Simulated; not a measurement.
# CH4O2S: rigid torsion scan in Python

Wanted for CH4O2S: a rigid torsion scan.

Computed with the Python package of the program. Level of theory: PBE/cc-pVDZ.

## Step 1: The structure

Bond lengths: O1–C2 1.368 Å, C2–O3 1.384 Å, C2–S4 1.787 Å, O1–H5 1.022 Å, C2–H6 1.104 Å, O3–H7 1.003 Å, S4–H8 1.346 Å. Angles: O1–C2–O3 105.6°, O1–C2–S4 110.1°, O1–C2–H6 112.2°, O3–C2–S4 108.4°, O3–C2–H6 108.7°, S4–C2–H6 111.6°, C2–O1–H5 104.5°, C2–O3–H7 105.4°, C2–S4–H8 93.6°.

The script holds or builds the structure itself.

## Step 2: The script

File torsion.py:

```python
import warnings

import dft as az
from ase import Atoms

BASIS = "cc-pVDZ"
FUNCTIONAL = "PBE"
FORCE_TOL = 0.02

warnings.simplefilter("ignore", az.DeckWarning)

atoms = Atoms(["O", "C", "O", "S", "H", "H", "H", "H"], positions=[
    (-0.8862, 0.1712, -0.8412),
    (-0.1264, 0.283, 0.2909),
    (1.1109, 0.7331, -0.1342),
    (0.0871, -1.3215, 1.0472),
    (-1.0391, 1.1354, -1.1423),
    (-0.5442, 1.0154, 1.0042),
    (1.6868, -0.0855, -0.1929),
    (-0.1967, -1.9882, -0.0875),
])

first = (
    az.Crystal.molecule_from_ase(atoms).calculation()
    .basis(gaussian=BASIS)
    .functional(FUNCTIONAL)
    .relax(force_tolerance=FORCE_TOL, max_steps=80)
)
atoms.positions = first.run(threads=1).report["positions_ang"]

start = atoms.get_dihedral(2, 1, 0, 4)
energies = {}
for turn in range(0, 360, 30):
    turned = atoms.copy()
    turned.set_dihedral(2, 1, 0, 4, start + turn, indices=[0, 4])
    base = (
        az.Crystal.molecule_from_ase(turned).calculation()
        .basis(gaussian=BASIS)
        .functional(FUNCTIONAL)
    )
    energies[round((start + turn) % 360)] = base.run(threads=1).report["free_energy_ev"]
floor = min(energies.values())
print("dihedral O2-C1-O0-H4 (deg)   E - E(min) (kJ/mol)")
for angle, e in sorted(energies.items()):
    print(f"{angle:8d} {96.485332 * (e - floor):14.3f}  " + "#" * int(30 * (e - floor) / max(max(energies.values()) - floor, 1e-9)))
```

## Step 3: The calls as engine input

The engine receives this input (first run):

```yaml
crystal:
  periodic: [false, false, false]
  atoms:
    - { symbol: O, position_ang: [-0.8862, 0.1712, -0.8412] }
    - { symbol: C, position_ang: [-0.1264, 0.283, 0.2909] }
    - { symbol: O, position_ang: [1.1109, 0.7331, -0.1342] }
    - { symbol: S, position_ang: [0.0871, -1.3215, 1.0472] }
    - { symbol: H, position_ang: [-1.0391, 1.1354, -1.1423] }
    - { symbol: H, position_ang: [-0.5442, 1.0154, 1.0042] }
    - { symbol: H, position_ang: [1.6868, -0.0855, -0.1929] }
    - { symbol: H, position_ang: [-0.1967, -1.9882, -0.0875] }
basis:
  gaussian:
    orbitals: cc-pVDZ
hamiltonian:
  xc: pbe
relax:
  f_tol: 0.02
  max_steps: 80
```

## Step 4: The run

Started as:

```sh
python torsion.py
```

Standard output:

```text
dihedral O2-C1-O0-H4 (deg)   E - E(min) (kJ/mol)
      12         13.522  #############
      42         18.611  ##################
      72         22.526  ######################
     102         30.322  ##############################
     132         27.177  ##########################
     162         14.346  ##############
     192          9.935  #########
     222         11.585  ###########
     252          9.854  #########
     282          3.644  ###
     312          0.000
     342          4.482  ####
```

Run time: 41 s. Hardware: 1 thread of Arm Neoverse V1, shared host; peak memory 0.19 GiB.

## Step 5: Path of the relaxation of run 0

Step by step:

| step | E - E(step 1) (eV) | largest force component (eV/Å) |
| --- | --- | --- |
| 1 | 0.0000 | 2.4149 |
| 2 | -0.3140 | 0.6727 |
| 3 | -0.3626 | 0.3035 |
| 4 | -0.3690 | 0.3246 |
| 5 | -0.3958 | 0.1587 |
| 6 | -0.3999 | 0.0809 |
| 7 | -0.4006 | 0.0233 |
| 8 | -0.4007 | 0.0059 |

Step 1 is the start.

Before: Bond lengths: O1–C2 1.368 Å, C2–O3 1.384 Å, C2–S4 1.787 Å, O1–H5 1.022 Å, C2–H6 1.104 Å, O3–H7 1.003 Å, S4–H8 1.346 Å. Angles: O1–C2–O3 105.6°, O1–C2–S4 110.1°, O1–C2–H6 112.2°, O3–C2–S4 108.4°, O3–C2–H6 108.7°, S4–C2–H6 111.6°, C2–O1–H5 104.5°, C2–O3–H7 105.4°, C2–S4–H8 93.6°.

After: Bond lengths: O1–C2 1.411 Å, C2–O3 1.399 Å, C2–S4 1.866 Å, O1–H5 0.981 Å, C2–H6 1.113 Å, O3–H7 0.982 Å, S4–H8 1.366 Å. Angles: O1–C2–O3 112.8°, O1–C2–S4 105.7°, O1–C2–H6 112.8°, O3–C2–S4 113.6°, O3–C2–H6 105.0°, S4–C2–H6 106.9°, C2–O1–H5 104.8°, C2–O3–H7 105.9°, C2–S4–H8 92.7°.

Run 0 is this relaxation; the runs after it count from 1.

## Step 6: The engine's runs

From the records of these 12 runs:

| run | turn (°) | energy from run 1 (eV) | SCF cycles | CPU time (s) |
| --- | --- | --- | --- | --- |
| 1 | 0 | 0.0000 | 16 | 1.7 |
| 2 | 30 | 0.0465 | 17 | 1.7 |
| 3 | 60 | 0.1401 | 18 | 1.7 |
| 4 | 90 | 0.1929 | 18 | 1.7 |
| 5 | 120 | 0.2335 | 18 | 1.7 |
| 6 | 150 | 0.3143 | 17 | 1.8 |
| 7 | 180 | 0.2817 | 18 | 1.7 |
| 8 | 210 | 0.1487 | 18 | 1.7 |
| 9 | 240 | 0.1030 | 18 | 1.7 |
| 10 | 270 | 0.1201 | 18 | 1.9 |
| 11 | 300 | 0.1021 | 18 | 1.7 |
| 12 | 330 | 0.0378 | 16 | 1.7 |

## Step 7: Summary of results

| quantity | value |
| --- | --- |
| runs compared | 12 |
| range of energy | 0.314 eV |
| lowest point, turn (°) | 0 |

The lowest point lies at a turn of 0°, the highest 0.314 eV (30.3 kJ/mol) above it at 150°. The grid can miss the true lowest and highest points, and the rest of the molecule is held rigid. Run 0: After 7 moves the largest shift is 0.394 Å, of atom 7 (H). The scan is rigid and the energies are electronic, in a modest basis. With rigid groups the curve can differ much from the relaxed path, the start wasn't checked as a minimum of this torsion, and equivalent turns needn't return to the same energy.
